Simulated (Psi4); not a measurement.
# C4H8O (butyraldehyde) at MP2/6-31G(d) (spherical functions)

Aim: the vertical ionisation energy of C4H8O (butyraldehyde) at MP2/6-31G* (spherical functions), from 2 runs. 

Program for the calculation: Psi4 1.11.

3 further runs of the same task are left out: 3 set aside as unsound or not needed.

**1. The molecule**

C4H8O: 13 atoms, total charge 0, spin state singlet. As SMILES, `CCCC=O`. The coordinates come from a PBE0-D4/def2-TZVP relaxation. This is one conformer, not always the lowest.

Bond lengths: C1–C2 1.520 Å, C2–C3 1.518 Å, C3–C4 1.499 Å, C4–O5 1.201 Å, C1–H6 1.092 Å, C1–H7 1.094 Å, C1–H8 1.091 Å, C2–H9 1.094 Å, C2–H10 1.094 Å, C3–H11 1.099 Å, C3–H12 1.099 Å, C4–H13 1.113 Å. Some angles: C1–C2–C3 113.0°, C2–C3–C4 115.1°, C3–C4–O5 125.2°, C1–C2–H9 109.7°, C1–C2–H10 109.6°, C3–C2–H9 108.7°, C3–C2–H10 108.7°, C2–C1–H6 111.1°, C2–C1–H7 111.1°, C2–C1–H8 111.1°.

**2. The energy at MP2/6-31G(d) (spherical functions)**

calc.dat

```
memory 1600 MB

molecule mol {
  0 1
  C     -1.358800     0.247600     0.768800
  C      0.157400     0.343500     0.817500
  C      0.841700    -0.545800    -0.204400
  C      0.730100    -0.083300    -1.626300
  O      0.239700     0.954200    -1.979300
  H     -1.817000     0.888100     1.525300
  H     -1.694400    -0.776900     0.955600
  H     -1.740200     0.557700    -0.205500
  H      0.513100     0.070500     1.815300
  H      0.465500     1.378500     0.645000
  H      0.464500    -1.576800    -0.164500
  H      1.919000    -0.637400    -0.005700
  H      1.164600    -0.781200    -2.376600
  units angstrom
  symmetry c1
}

set globals {
  basis           6-31G*
  reference       rhf
  puream          true
  e_convergence   1e-09
  d_convergence   1e-08
  scf_type        pk
  num_frozen_docc 5
  mp2_type        conv
}

e_tot, wfn = energy("mp2", return_wfn=True)
```

The run is started by

```console
$ psi4 calc.dat calc.out -n 1
```

calc.out:

```text
[...]
  Running in c1 symmetry.
[...]
  Nuclear repulsion =  176.442068377015090
[...]
  Multiplicity = 1
[...]
  Nalpha       = 20
  Nbeta        = 20
[...]
    Number of basis functions: 86
[...]
   @RHF iter   1:  -230.83377835612797   -8.21160e-01   6.00601e-03 DIIS/ADIIS
[...]
   @RHF iter  13:  -230.98419338668555   -2.50111e-12   6.37539e-09 DIIS
[...]
    Orbital Energies [Eh]
    ---------------------
    Doubly Occupied:
       1A    -20.563178     2A    -11.331487     3A    -11.237814
       4A    -11.223507     5A    -11.208368     6A     -1.397367
       7A     -1.081344     8A     -0.973630     9A     -0.848672
      10A     -0.761516    11A     -0.684805    12A     -0.638429
      13A     -0.622259    14A     -0.581340    15A     -0.563276
      16A     -0.518516    17A     -0.494969    18A     -0.481812
      19A     -0.479849    20A     -0.413765
[...]
  @RHF Final Energy:  -230.98419338668555
   => Energetics <=
    Nuclear Repulsion Energy =            176.4420683770150902
    One-Electron Energy =                -662.6407170812169625
    Two-Electron Energy =                 255.2144553175163537
    Total Energy =                       -230.9841933866855470
[...]
 Multipole Moments:
 ------------------------------------------------------------------------------------
     Multipole            Electronic (a.u.)      Nuclear  (a.u.)        Total (a.u.)
 ------------------------------------------------------------------------------------
 L = 1.  Multiply by 2.5417464519 to convert [e a0] to [Debye]
 Dipole X            :          1.8988017           -1.4645418            0.4342599
 Dipole Y            :          1.3682115           -2.2679746           -0.8997631
 Dipole Z            :         -4.9059297            5.4153638            0.5094342
 Magnitude           :                                                    1.1214626
[...]
	SCS-MP2 Total Energy (a.u.)        :  -231.66008164559000
	SOS-MP2 Total Energy (a.u.)        :  -231.65503143659063
	SCSN-MP2 Total Energy (a.u.)       :  -231.28332194431749
[...]
	SOS-PI-MP2 Total Energy (a.u.)     :  -231.70663436350640
[...]
	MP2 Total Energy (a.u.)            :  -231.67018206358873
[...]
```

It took 3.9 s on 1 thread of AMD EPYC 9R45 (Zen 5), shared host; peak memory 0.42 GiB.

**3. The doublet cation, same level**

input.in

```
memory 1600 MB

molecule molecule1 {
  1 2
  C     -1.358800     0.247600     0.768800
  C      0.157400     0.343500     0.817500
  C      0.841700    -0.545800    -0.204400
  C      0.730100    -0.083300    -1.626300
  O      0.239700     0.954200    -1.979300
  H     -1.817000     0.888100     1.525300
  H     -1.694400    -0.776900     0.955600
  H     -1.740200     0.557700    -0.205500
  H      0.513100     0.070500     1.815300
  H      0.465500     1.378500     0.645000
  H      0.464500    -1.576800    -0.164500
  H      1.919000    -0.637400    -0.005700
  H      1.164600    -0.781200    -2.376600
  symmetry c1
  no_reorient
  no_com
}

set {
  basis 6-31G*
  reference uhf
  puream true
  e_convergence 1e-09
  d_convergence 1e-08
  scf_type pk
  num_frozen_docc 5
  mp2_type conv
  maxiter 200
}

e, wfn = energy('mp2', return_wfn=True)
```

The run is started by

```console
$ psi4 input.in input.out -n 1
```

input.out:

```text
[...]
  Running in c1 symmetry.
[...]
  Nuclear repulsion =  176.442068377015090
[...]
  Multiplicity = 2
[...]
  Nalpha       = 20
  Nbeta        = 19
[...]
    Number of basis functions: 86
[...]
   @UHF iter   1:  -230.48592090786613   -4.73302e-01   5.40567e-03 DIIS/ADIIS
[...]
   @UHF iter  21:  -230.66575167833528   -3.38218e-12   6.25576e-09 DIIS
[...]
   @S^2 Observed:                7.766673605E-01
[...]
    Orbital Energies [Eh]
    ---------------------
    Alpha Occupied:
       1A    -21.012061     2A    -11.646940     3A    -11.479506
       4A    -11.408087     5A    -11.370291     6A     -1.836849
       7A     -1.318147     8A     -1.194563     9A     -1.113505
      10A     -1.066106    11A     -1.020197    12A     -0.951917
      13A     -0.940052    14A     -0.829482    15A     -0.819814
      16A     -0.760956    17A     -0.749475    18A     -0.674214
      19A     -0.664414    20A     -0.656312
    Alpha Virtual:
      21A     -0.144828    22A      0.025629    23A      0.052084
      24A      0.095687    25A      0.103143    26A      0.142987
[...]
  @UHF Final Energy:  -230.66575167833528
   => Energetics <=
    Nuclear Repulsion Energy =            176.4420683770150902
    One-Electron Energy =                -652.4997678779010357
    Two-Electron Energy =                 245.3919478225506907
    Total Energy =                       -230.6657516783352833
  UHF NO Occupations:
  HONO-2 :   18  A 1.9960804
  HONO-1 :   19  A 1.9931868
[...]
 Multipole Moments:
 ------------------------------------------------------------------------------------
     Multipole            Electronic (a.u.)      Nuclear  (a.u.)        Total (a.u.)
 ------------------------------------------------------------------------------------
 L = 1.  Multiply by 2.5417464519 to convert [e a0] to [Debye]
 Dipole X            :         -5.1199800            6.4536037            1.3336237
 Dipole Y            :        -12.8675346           12.3363211           -0.5312135
 Dipole Z            :         26.5679507          -28.5573522           -1.9894015
 Magnitude           :                                                    2.4532546
[...]
	SCS-MP2 Total Energy (a.u.)        :  -231.29278390014386
	SOS-MP2 Total Energy (a.u.)        :  -231.24098126867497
	SCSN-MP2 Total Energy (a.u.)       :  -230.93926957249099
[...]
	SOS-PI-MP2 Total Energy (a.u.)     :  -231.33685286706495
[...]
	MP2 Total Energy (a.u.)            :  -231.30051756469169
[...]
```

Wall time 4.8 s (1 thread of AMD EPYC 9R45 (Zen 5), shared host); peak memory 0.43 GiB.

**4. Results**

Level: MP2/6-31G* (spherical functions), 5 core orbitals frozen.

| quantity | value |
| --- | --- |
| singlet C4H8O: total energy | -231.67018 Eh |
| singlet C4H8O: HOMO energy (Hartree–Fock orbitals) | -11.26 eV |
| singlet C4H8O: LUMO energy (Hartree–Fock orbitals) | 4.36 eV |
| singlet C4H8O: HOMO–LUMO gap (Hartree–Fock orbitals) | 15.62 eV |
| singlet C4H8O: correlation energy (5 core orbitals frozen) | -686.0 mEh |
| doublet cation: total energy | -231.30052 Eh |
| doublet cation: HOMO energy (Hartree–Fock orbitals) (highest over α and β) | -17.86 eV |
| doublet cation: LUMO energy (Hartree–Fock orbitals) (lowest over α and β) | -6.07 eV |
| doublet cation: correlation energy (5 core orbitals frozen) | -634.8 mEh |
| doublet cation: ⟨S²⟩ of the reference determinant | 0.777 |
| vertical ionisation energy (to the doublet cation) | 10.059 eV |

**Reading.** The vertical ionisation energy comes to 10.06 eV (971 kJ/mol).
